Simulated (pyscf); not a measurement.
H₂N–CH₂–Al (SMILES N[CH2][Al]) [singlet] + H₂ (SMILES [H][H]) -> AlH (SMILES [AlH]) [singlet] + H₃C–NH₂ (SMILES CN), a four-centre exchange (singlet surface; Al–C, H–H broken, Al–H, C–H formed). Structures and frequencies: ωB97X-D3(BJ)/def2-SVP in PySCF. Energies in kcal/mol from the separated reactants.

Small-basis levels: PySCF, no dispersion term, spherical d functions. AM1 to PM7: differences of heats of formation from MOPAC, which are fitted to 298 K values and so differ in kind from electronic energies by zero-point and thermal terms. GFN2-xTB: tblite. Cost: rough CPU time at the saddle relative to B3LYP/6-31G*, from one job on a shared machine.

```tsv
level	barrier	reaction energy	cost
HF/3-21G	37.5	+4.3	0.05
MP2/6-31G*	26.6	+2.3	0.08
BP86/6-31G*	14.6	+0.8	1
B3LYP/6-31G*	19.9	-3.0	1
PBE/def2-SVP	?	+2.2	1
B3LYP/def2-SVP	16.0	-2.0	1
GFN2-xTB	11.1	-17.9	–
PM3	50.2	+64.9	–
PM6	?	+55.1	–
ωB97M-D3(BJ)/def2-TZVP	?	-0.8	–
```

Q: Complete the blanks.

A: 
- PBE/def2-SVP, barrier: 9.3
- PM6, barrier: 64.7
- ωB97M-D3(BJ)/def2-TZVP, barrier: 17.2

Against the last row the barrier runs from -7.8 (PBE/def2-SVP) to +47.5 kcal/mol (PM6). At PM3 this geometry lies under one side, so the entry may be no barrier of that level: it is a single point on another level's saddle. ωB97M-D3(BJ)/def2-TZVP has limits of its own. On the reactant side the descent ends in an adduct with a Al–N contact, 0.9 kcal/mol under the separated species and 19.4 kcal/mol under the saddle at ωB97X-D3(BJ)/def2-TZVP. On the product side the descent ends in an adduct with a Al–N contact, 20.2 kcal/mol under the separated species and 37.3 kcal/mol under the saddle at ωB97X-D3(BJ)/def2-TZVP. At the saddle there is also a short Al–H contact that neither side keeps. H₂N–CH₂–Al [singlet] is closed by a dative Al–N contact. This is the saddle that the search found; another between the same sides may lie lower.
